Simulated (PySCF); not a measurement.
**NaCl under other conditions**

One physical setting of the base script is moved in each run, with the edits that it forces.

Computed with PySCF 2.14.0. Level: method and basis as typed in the scripts.

1 further run of the same task is left out (it didn't finish).

### 1 The starting structure

NaCl: 2 atoms, charge 0, spin multiplicity 1.

Bond lengths: Na1–Cl2 2.367 Å.

### 2 The run that the others are compared with

input.py reads:

```python
from pyscf import gto, scf, mp

mol = gto.M(
    atom='Na 0 0 0; Cl 0 0 2.367',
    basis='crenbl',
    ecp={'Na': 'crenbl', 'Cl': 'crenbl'},
    charge=0,
    spin=0,
    verbose=4,
)
mf = scf.RHF(mol)
mf.kernel()
mp.MP2(mf).kernel()
mf.dip_moment()
print('orbital energies (hartree):', mf.mo_energy[..., max(0, mol.nelec[1]-3):mol.nelec[0]+3].round(4))
```

Started as:

```console
OMP_NUM_THREADS=1 python input.py
```

Its log is not repeated here.

It gives: E(SCF) = -62.250317 Eh, 9 cycles, E(MP2) − E(SCF) = -0.16268 Eh, μ = 10.29 D (of the SCF density).

The bond length is a typed value, not an optimised one.

### 3 Charge -1 (doublet, UHF)

Variant 1 changes charge: 0 → -1; spin (2S): 0 → 1; SCF type: RHF → UHF.

input.py reads:

```python
from pyscf import gto, scf, mp

mol = gto.M(
    atom='Na 0 0 0; Cl 0 0 2.367',
    basis='crenbl',
    ecp={'Na': 'crenbl', 'Cl': 'crenbl'},
    charge=-1,
    spin=1,
    verbose=4,
)
mf = scf.UHF(mol)
mf.kernel()
mp.MP2(mf).kernel()
mf.dip_moment()
print('orbital energies (hartree):', [e[max(0, n-3):n+3].round(4) for e, n in zip(mf.mo_energy, mol.nelec)])
```

Started as:

```console
OMP_NUM_THREADS=1 python input.py
```

Log:

```text
PySCF version 2.14.0

[INPUT] verbose = 4
[INPUT] num. atoms = 2
[INPUT] num. electrons = 17
[INPUT] charge = -1
[INPUT] spin (= nelec alpha-beta = 2S) = 1
[INPUT] symmetry False subgroup None
[INPUT] Mole.unit = angstrom
[INPUT] Symbol           X                Y                Z      unit          X                Y                Z       unit  Magmom
[INPUT]  1 Na     0.000000000000   0.000000000000   0.000000000000 AA    0.000000000000   0.000000000000   0.000000000000 Bohr   0.0
[INPUT]  2 Cl     0.000000000000   0.000000000000   2.367000000000 AA    0.000000000000   0.000000000000   4.472981736846 Bohr   0.0

nuclear repulsion = 14.0845645492015
number of shells = 18
number of NR pGTOs = 34
number of NR cGTOs = 34
basis = crenbl
ecp = {'Na': 'crenbl', 'Cl': 'crenbl'}

******** <class 'pyscf.scf.uhf.UHF'> ********
method = UHF
initial guess = minao
damping factor = 0
level_shift factor = 0
DIIS = <class 'pyscf.scf.diis.CDIIS'>
diis_start_cycle = 1
diis_space = 8
diis_damp = 0
SCF conv_tol = 1e-09
SCF conv_tol_grad = None
SCF max_cycles = 50
direct_scf = True
direct_scf_tol = 1e-13
number electrons alpha = 9  beta = 8
Set gradient conv threshold to 3.16228e-05
init E= -43.4456872665078
[... the frontier-level lines of each cycle are left out ...]

cycle= 1 E= -62.2187935055253  delta_E= -18.8  |g|= 0.468  |ddm|= 1.57
cycle= 2 E= -62.2443239608269  delta_E= -0.0255  |g|= 0.0451  |ddm|= 0.437
cycle= 3 E= -62.2451730811369  delta_E= -0.000849  |g|= 0.00967  |ddm|= 0.131
cycle= 4 E= -62.2452655929904  delta_E= -9.25e-05  |g|= 0.00219  |ddm|= 0.0603
cycle= 5 E= -62.2452882285028  delta_E= -2.26e-05  |g|= 0.000637  |ddm|= 0.0592
cycle= 6 E= -62.2452905230469  delta_E= -2.29e-06  |g|= 8.84e-05  |ddm|= 0.0244
cycle= 7 E= -62.2452905512304  delta_E= -2.82e-08  |g|= 1.82e-05  |ddm|= 0.00229
cycle= 8 E= -62.2452905523854  delta_E= -1.16e-09  |g|= 5.65e-06  |ddm|= 8.49e-05
cycle= 9 E= -62.245290552455  delta_E= -6.96e-11  |g|= 2.26e-06  |ddm|= 1.74e-05
Extra cycle  E= -62.2452905524621  delta_E= -7.05e-12  |g|= 1.1e-06  |ddm|= 4.89e-06
converged SCF energy = -62.2452905524621  <S^2> = 0.75018547  2S+1 = 2.0001855

******** <class 'pyscf.mp.ump2.UMP2'> ********
nocc = (np.int64(9), np.int64(8)), nmo = (34, 34)
E(UMP2) = -62.4074154106374  E_corr = -0.162124858175337
E(SCS-UMP2) = -62.4048920007595  E_corr = -0.159601448297375
E_corr(same-spin) = -0.0403250555919568
E_corr(oppo-spin) = -0.12179980258338

WARN: System has nonzero charge -1; the dipole moment is origin-dependent.
Location of origin: [0. 0. 0.]

Dipole moment(X, Y, Z, Debye):  0.00000,  0.00000, -9.49495
orbital energies (hartree): [array([-0.1666, -0.1666,  0.004 ,  0.2977,  0.973 ,  1.0627]), array([-0.1774, -0.1653, -0.1653,  0.1751,  0.3327,  0.9822])]
```

Wall time 0.83 s (1 thread of Arm Neoverse V1, shared host).

This run: E(SCF) = -62.245291 Eh (+0.1368 eV from the base), 9 cycles, E(MP2) − E(SCF) = -0.16212 Eh, ⟨S²⟩ = 0.750.

The dipole of an ion depends on the origin.

### 4 Charge +1 (doublet, UHF)

Variant 2 changes charge: 0 → 1; spin (2S): 0 → 1; SCF type: RHF → UHF.

input.py reads:

```python
from pyscf import gto, scf, mp

mol = gto.M(
    atom='Na 0 0 0; Cl 0 0 2.367',
    basis='crenbl',
    ecp={'Na': 'crenbl', 'Cl': 'crenbl'},
    charge=1,
    spin=1,
    verbose=4,
)
mf = scf.UHF(mol)
mf.kernel()
mp.MP2(mf).kernel()
mf.dip_moment()
print('orbital energies (hartree):', [e[max(0, n-3):n+3].round(4) for e, n in zip(mf.mo_energy, mol.nelec)])
```

Started as:

```console
OMP_NUM_THREADS=1 python input.py
```

Log:

```text
[... 4 set-up lines left out, the same as in an earlier log ...]
[INPUT] num. electrons = 15
[INPUT] charge = 1
[... 28 set-up lines left out, the same as in an earlier log ...]
number electrons alpha = 8  beta = 7
[... 1 set-up line left out, the same as in an earlier log ...]
init E= -43.4456872665078
[... the frontier-level lines of each cycle are left out ...]

cycle= 1 E= -61.9394387748028  delta_E= -18.5  |g|= 0.461  |ddm|=  1.4
cycle= 2 E= -61.9631360059289  delta_E= -0.0237  |g|= 0.0262  |ddm|= 0.204
cycle= 3 E= -61.9636020512818  delta_E= -0.000466  |g|= 0.00596  |ddm|= 0.0416
cycle= 4 E= -61.9636306288792  delta_E= -2.86e-05  |g|= 0.00216  |ddm|= 0.00906
cycle= 5 E= -61.9636363916047  delta_E= -5.76e-06  |g|= 0.000594  |ddm|= 0.00515
cycle= 6 E= -61.9636367856365  delta_E= -3.94e-07  |g|= 0.000173  |ddm|= 0.00133
cycle= 7 E= -61.9636368165889  delta_E= -3.1e-08  |g|= 2.43e-05  |ddm|= 0.000405
cycle= 8 E= -61.9636368173062  delta_E= -7.17e-10  |g|= 4.24e-06  |ddm|= 5.46e-05
Extra cycle  E= -61.9636368173274  delta_E= -2.12e-11  |g|= 1.7e-06  |ddm|= 7.83e-06
converged SCF energy = -61.9636368173274  <S^2> = 0.75060031  2S+1 = 2.0006002

******** <class 'pyscf.mp.ump2.UMP2'> ********
nocc = (np.int64(8), np.int64(7)), nmo = (34, 34)
E(UMP2) = -62.1127020743565  E_corr = -0.149065257029103
E(SCS-UMP2) = -62.1107040197536  E_corr = -0.147067202426197
E_corr(same-spin) = -0.0367051223177621
E_corr(oppo-spin) = -0.112360134711341

WARN: System has nonzero charge 1; the dipole moment is origin-dependent.
Location of origin: [0. 0. 0.]

Dipole moment(X, Y, Z, Debye): -0.00000, -0.00000,  0.32895
orbital energies (hartree): [array([-0.7826, -0.7322, -0.7181, -0.1593, -0.0084,  0.4848]), array([-1.2365, -0.6973, -0.6838, -0.2503, -0.158 , -0.0076])]
```

It took 0.81 s on 1 thread of Arm Neoverse V1, shared host.

Outcome: E(SCF) = -61.963637 Eh (+7.8010 eV from the base), 8 cycles, E(MP2) − E(SCF) = -0.14907 Eh, ⟨S²⟩ = 0.751.

The dipole of an ion depends on the origin.

### 5 PCM, ε = 78.36

Variant 3 changes solvent: none (gas phase) → PCM, ε = 78.36; step after the SCF: mp2 → analyze.

input.py, as its differences from that of step 2:

```diff
@@ -1,2 +1,2 @@
-from pyscf import gto, scf, mp
+from pyscf import gto, scf, solvent
 
@@ -11,4 +11,6 @@
 mf = scf.RHF(mol)
+mf = solvent.PCM(mf)
+mf.with_solvent.eps = 78.36
 mf.kernel()
-mp.MP2(mf).kernel()
+mf.mulliken_pop()
 mf.dip_moment()
```

Started as:

```console
OMP_NUM_THREADS=1 python input.py
```

Log:

```text
[... 4 set-up lines left out, the same as in an earlier log ...]
[INPUT] num. electrons = 16
[INPUT] charge = 0
[INPUT] spin (= nelec alpha-beta = 2S) = 0
[... 13 set-up lines left out, the same as in an earlier log ...]
******** <class 'pyscf.solvent._attach_solvent.PCMRHF'> ********
method = PCMRHF
[... 12 set-up lines left out, the same as in an earlier log ...]
******** <class 'pyscf.solvent.pcm.PCM'> (In testing) ********
[... 1 set-up line left out, the same as in an earlier log ...]
WARN: PCM is an experimental feature. It is still in testing.
Features and APIs may be changed in the future.
[... 1 set-up line left out, the same as in an earlier log ...]
lebedev_order = 29 (302 grids per sphere)
eps = 78.36
frozen = False
[... 1 set-up line left out, the same as in an earlier log ...]
Initial guess from minao.
PCM E_diel = -0.0011989316473106
Solvent Energy = -0.0011989316473106
init E= -43.4468861981551
  HOMO = -0.440358257027797  LUMO = -0.039477958997971  gap/eV = 10.90851
PCM E_diel = -0.0435041533715906
Solvent Energy = -0.0435041533715906
cycle= 1 E= -62.2701571546217  delta_E= -18.8  |g|= 0.653  |ddm|= 1.83
  HOMO = -0.355728782967384  LUMO = 0.0310496740215775  gap/eV = 10.52478
PCM E_diel = -0.0427109963638423
Solvent Energy = -0.0427109963638423
cycle= 2 E= -62.2907767467242  delta_E= -0.0206  |g|= 0.0543  |ddm|= 0.333
  HOMO = -0.394315835996557  LUMO = 0.0300481234107344  gap/eV = 11.54753
PCM E_diel = -0.0430963129245673
Solvent Energy = -0.0430963129245673
cycle= 3 E= -62.2912522586811  delta_E= -0.000476  |g|= 0.0112  |ddm|= 0.0605
  HOMO = -0.386200645091393  LUMO = 0.0303160991832234  gap/eV = 11.33400
PCM E_diel = -0.0431162114776115
Solvent Energy = -0.0431162114776115
cycle= 4 E= -62.2912892423191  delta_E= -3.7e-05  |g|= 0.00123  |ddm|= 0.0143
  HOMO = -0.386329679786448  LUMO = 0.0303236448304198  gap/eV = 11.33771
PCM E_diel = -0.0431703717906674
Solvent Energy = -0.0431703717906674
cycle= 5 E= -62.2912907784231  delta_E= -1.54e-06  |g|= 0.000322  |ddm|= 0.00307
  HOMO = -0.386276360953076  LUMO = 0.0303217178796387  gap/eV = 11.33621
PCM E_diel = -0.0431867738328254
Solvent Energy = -0.0431867738328254
cycle= 6 E= -62.2912908790666  delta_E= -1.01e-07  |g|= 0.000104  |ddm|= 0.000701
  HOMO = -0.386255088340888  LUMO = 0.030321005642671  gap/eV = 11.33561
PCM E_diel = -0.0431928155334803
Solvent Energy = -0.0431928155334803
cycle= 7 E= -62.2912908883471  delta_E= -9.28e-09  |g|= 2.08e-05  |ddm|= 0.000242
  HOMO = -0.386254470775502  LUMO = 0.0303204623422437  gap/eV = 11.33558
PCM E_diel = -0.0431942687129699
Solvent Energy = -0.0431942687129699
cycle= 8 E= -62.2912908887114  delta_E= -3.64e-10  |g|= 1.33e-06  |ddm|= 6.49e-05
  HOMO = -0.386254322832235  LUMO = 0.0303204428964161  gap/eV = 11.33558
PCM E_diel = -0.0431942718170772
Solvent Energy = -0.0431942718170772
Extra cycle  E= -62.2912908887122  delta_E= -8.38e-13  |g|= 3.87e-07  |ddm|= 2.94e-06
converged SCF energy = -62.2912908887122
 ** Mulliken pop  **
pop of  0 Na 2s          -0.07852
pop of  0 Na 3s           1.18550
pop of  0 Na 4s           0.93813
pop of  0 Na 5s          -0.05327
pop of  0 Na 6s           0.07500
pop of  0 Na 7s          -0.00682
pop of  0 Na 2px          0.05387
pop of  0 Na 2py          0.05387
pop of  0 Na 2pz          0.05434
pop of  0 Na 3px          0.48405
pop of  0 Na 3py          0.48405
pop of  0 Na 3pz          0.48765
pop of  0 Na 4px          0.98888
pop of  0 Na 4py          0.98888
pop of  0 Na 4pz          0.99406
pop of  0 Na 5px          0.47359
pop of  0 Na 5py          0.47359
pop of  0 Na 5pz          0.46562
pop of  1 Cl 3s          -0.00004
pop of  1 Cl 4s          -0.21821
pop of  1 Cl 5s           1.13225
pop of  1 Cl 6s           1.08146
pop of  1 Cl 3px         -0.00069
pop of  1 Cl 3py         -0.00069
pop of  1 Cl 3pz         -0.00066
pop of  1 Cl 4px         -0.00786
pop of  1 Cl 4py         -0.00786
pop of  1 Cl 4pz         -0.00782
pop of  1 Cl 5px          0.84592
pop of  1 Cl 5py          0.84592
pop of  1 Cl 5pz          0.82604
pop of  1 Cl 6px          1.16224
pop of  1 Cl 6py          1.16224
pop of  1 Cl 6pz          1.12533
 ** Mulliken atomic charges  **
charge of    0Na =      0.93754
charge of    1Cl =     -0.93754
Dipole moment(X, Y, Z, Debye):  0.00000, -0.00000, -10.93398
orbital energies (hartree): [-0.3994 -0.3863 -0.3863  0.0303  0.17    0.7748]
```

It took 1.3 s on 1 thread of Arm Neoverse V1, shared host.

Result: E(SCF) = -62.291291 Eh (-1.1149 eV from the base), 8 cycles, μ = 10.93 D.

### 6 Triplet (UHF)

Variant 4 changes spin (2S): 0 → 2; SCF type: RHF → UHF.

input.py reads:

```python
from pyscf import gto, scf, mp

mol = gto.M(
    atom='Na 0 0 0; Cl 0 0 2.367',
    basis='crenbl',
    ecp={'Na': 'crenbl', 'Cl': 'crenbl'},
    charge=0,
    spin=2,
    verbose=4,
)
mf = scf.UHF(mol)
mf.kernel()
mp.MP2(mf).kernel()
mf.dip_moment()
print('orbital energies (hartree):', [e[max(0, n-3):n+3].round(4) for e, n in zip(mf.mo_energy, mol.nelec)])
```

Started as:

```console
OMP_NUM_THREADS=1 python input.py
```

Log:

```text
[... 6 set-up lines left out, the same as in an earlier log ...]
[INPUT] spin (= nelec alpha-beta = 2S) = 2
[... 27 set-up lines left out, the same as in an earlier log ...]
number electrons alpha = 9  beta = 7
[... 1 set-up line left out, the same as in an earlier log ...]
init E= -43.4456872665078
[... the frontier-level lines of each cycle are left out ...]

cycle= 1 E= -62.1014752326111  delta_E= -18.7  |g|= 0.457  |ddm|= 1.65
cycle= 2 E= -62.1231181314682  delta_E= -0.0216  |g|= 0.0258  |ddm|= 0.313
cycle= 3 E= -62.123719802316  delta_E= -0.000602  |g|= 0.00667  |ddm|= 0.115
cycle= 4 E= -62.1237959169878  delta_E= -7.61e-05  |g|= 0.00264  |ddm|= 0.0508
cycle= 5 E= -62.1238185822971  delta_E= -2.27e-05  |g|= 0.000848  |ddm|= 0.0383
cycle= 6 E= -62.12382069853  delta_E= -2.12e-06  |g|= 0.000186  |ddm|= 0.0129
cycle= 7 E= -62.1238208136577  delta_E= -1.15e-07  |g|= 2.98e-05  |ddm|= 0.00316
cycle= 8 E= -62.1238208163167  delta_E= -2.66e-09  |g|= 6.41e-06  |ddm|= 0.000443
cycle= 9 E= -62.1238208164299  delta_E= -1.13e-10  |g|= 1.24e-06  |ddm|= 9.58e-05
Extra cycle  E= -62.1238208164325  delta_E= -2.59e-12  |g|= 5.78e-07  |ddm|= 7.96e-06
converged SCF energy = -62.1238208164325  <S^2> = 2.0004747  2S+1 = 3.0003164

******** <class 'pyscf.mp.ump2.UMP2'> ********
nocc = (np.int64(9), np.int64(7)), nmo = (34, 34)
E(UMP2) = -62.273649028182  E_corr = -0.149828211749507
E(SCS-UMP2) = -62.2712971576158  E_corr = -0.147476341183304
E_corr(same-spin) = -0.0372894379801204
E_corr(oppo-spin) = -0.112538773769387
Dipole moment(X, Y, Z, Debye): -0.00000, -0.00000,  1.29760
orbital energies (hartree): [array([-0.5643, -0.5496, -0.161 ,  0.1404,  0.6544,  0.7593]), array([-1.0625, -0.5261, -0.5142, -0.0819,  0.0327,  0.1812])]
```

Wall time 0.83 s (1 thread of Arm Neoverse V1, shared host).

Result: E(SCF) = -62.123821 Eh (+3.4421 eV from the base), 9 cycles, E(MP2) − E(SCF) = -0.14983 Eh, ⟨S²⟩ = 2.000, μ = 1.30 D (reversed against the base) (of the SCF density).

This is not the lowest spin state: the same input with spin=0 ends 3.44 eV lower.

### 7 All runs together

```
                     run  E(SCF) (hartree)  from base (eV)  cycles  gap, α spin (eV)  SCF dipole (D)              after the SCF
                    base        -62.250317               0       9              9.12           10.29  MP2 correlation -4.427 eV
charge -1 (doublet, UHF)        -62.245291         +0.1368       9              7.99             n/a  MP2 correlation -4.412 eV
charge +1 (doublet, UHF)        -61.963637         +7.8010       8             15.21             n/a  MP2 correlation -4.056 eV
          PCM, ε = 78.36        -62.291291         -1.1149       8             11.34           10.93                        n/a
           triplet (UHF)        -62.123821         +3.4421       9              8.20            1.30  MP2 correlation -4.077 eV
```

In words: The largest comparable shift of the SCF energy, +3.442 eV, comes with the run “triplet (UHF)”. At the SCF level, adding an electron (to the doublet) costs 0.14 eV at fixed geometry; correlation, diffuse functions and relaxation can still bind it. At the SCF level, going to the doublet with one electron fewer costs 7.80 eV at fixed geometry, against 8.96 eV for the negative of the highest filled level. A continuum solvent with ε = 78.36 lowers the energy by 1.115 eV. The triplet solution found lies 3.44 eV above the base singlet at this geometry and level.
